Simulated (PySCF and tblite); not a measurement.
Results of a calculation; reference values are marked as such.
**Rotation: stationary points, barriers and rates**

System: C2H4O2, numbered as in [CH3:1][C:2](=[O:3])[OH:4].

Motion: rotation about the C2–O4 bond (torsion C1–C2–O4–H from 180° to 360°, rising). The path came from a restrained scan, a climbing-image band and a saddle search at GFN2-xTB; energies are BHandHLYP/pcSseg-1 + D3(BJ), IEF-PCM cyclohexane//GFN2-xTB, thermal terms GFN2-xTB. Rate constants are transition-state-theory values, counting equivalent paths, without tunnelling. Programs: tblite and PySCF.

| point | symmetry | E(GFN2) kcal/mol | E(DFT) kcal/mol | ZPE change kcal/mol | lowest mode cm⁻¹ | dipole D |
| --- | --- | --- | --- | --- | --- | --- |
| start | Cs | 0.0 | 0.0 | 0.00 | 12 | 2.06 |
| saddle | C1 | 13.3 | 12.6 | -1.03 | 593i | 3.80 |
| end | Cs | 6.1 | 5.2 | -0.05 | 113 | 5.09 |

* Electronic barrier: 12.6 kcal/mol
* Barrier with zero-point energy: 11.6 kcal/mol
* ΔH‡ (298 K): 11.4 kcal/mol
* ΔS‡ (298 K, symmetry apart): -2.0 cal/(mol K)
* Paths: 2 equivalent paths
* End point: a different minimum
* Mean lifetime of the start against this motion at 298 K: 51 µs
* Cost: 12 s on 1 thread of Arm Neoverse V1 (shared host) (rough), peak memory 0.42 GiB, launched as `OMP_NUM_THREADS=1 python ens_run.py task.json out`

```tsv
T/K	ΔG‡ kcal/mol	k s⁻¹	ΔG kcal/mol	k back s⁻¹
200	11.9	0.92	5.4	7.3×10⁵
250	11.9	385	5.5	2.3×10⁷
298	12.0	2×10⁴	5.5	2.2×10⁸
350	12.1	4.1×10⁵	5.6	1.2×10⁹
400	12.2	3.7×10⁶	5.6	4.3×10⁹
```

ΔG and ΔG‡ leave out symmetry numbers and mirror images; rates count paths: 2 out, 2 back.
